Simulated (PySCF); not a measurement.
C₅H₇N.
Cartesian coordinates in Å at the GFN2-xTB level; atoms count from 1:
```xyz
13
C5H7N angstrom
C      1.8465    0.0166    0.2412
N      0.4215    0.0053    0.0766
C     -0.3600   -1.1044    0.0235
C     -1.6555   -0.7180   -0.1878
C     -1.6574    0.6869   -0.2706
C     -0.3629    1.0989   -0.1065
H      2.1556    0.9414    0.7287
H      2.3566   -0.0552   -0.7251
H      2.1553   -0.8269    0.8589
H      0.0595   -2.0845    0.1430
H     -2.5073   -1.3639   -0.2692
H     -2.5106    1.3167   -0.4279
H      0.0541    2.0875   -0.1027
```

Lines to be assigned: C 1s: 289.50 (area 2), 290.34 (area 2), 292.17 (area 1) eV; N 1s: 405.99 eV.

Method: PySCF, delta-SCF UKS SCAN, pcX-2 on the ionised atom, pcseg-1 elsewhere, spin-free X2C. Isolated species at its GFN2-xTB geometry, gas phase.

**Question.** Assign the C 1s lines to atoms.

**Answer.** 289.50 eV: C4/C5 (aromatic CH carbon); 290.34 eV: C3/C6 (aromatic CH next to a ring nitrogen); 292.17 eV: C1 (N-methyl carbon). The listed C 1s values span 2.67 eV, from C4/C5 (bonded to 2 C (aromatic in the SMILES) and H) to C1 (bonded to N and 3 H). The widest gap between neighbouring values is 1.83 eV, between 290.34 and 292.17 eV. Summing the Pauling electronegativity differences to the bonded atoms, each weighted by its formal bond order, gives -0.35 for the lowest site and -0.56 for the highest; the largest sum, +0.39, belongs to C3/C6, 1.83 eV below the top. The smallest sum, -0.56, belongs to C1, 2.67 eV above the lowest.

Bonded neighbours of each site: C1: N and 3 H; N2: 2 C (aromatic in the SMILES) and C; C3/C6: N (aromatic in the SMILES), C (aromatic in the SMILES) and H; C4/C5: 2 C (aromatic in the SMILES) and H.

**Question.** Which photon energy gives electrons from C 1s of C4/C5 a kinetic energy of 20 eV, and what is their de Broglie wavelength?

**Answer.** hν = 289.50 + 20 = 309.50 eV, recoil neglected; λ = 12.264 Å/√(E/eV) = 2.74 Å.

The first atom of each set that the bonding makes equivalent was ionised and stands for the set.

On one thread of an x86-64 server (shared host), this took 51 s of wall time.
